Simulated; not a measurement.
**How the work function of the (10-10) face of hcp Re moves with the method**

No measured value is used here.

| level (code) | value (eV) |
|---|---|
| PBE | 4.69 |
| PBEsol | ? |
| r²SCAN | 4.71 |

Question: Complete the blanks.

Answer: 
- PBEsol, value (eV): 4.80

Density-functional levels without +SOC have no spin–orbit coupling. Computed faces are unreconstructed. The PBE slab has 10 atomic layers and the other two have 12, so a difference as small as that between PBE and r²SCAN may come from slab thickness. Each level is taken at its own relaxed cell. The program's density-functional and Hartree–Fock values are scalar-relativistic unless marked +SOC, with PAW data made under PBE.
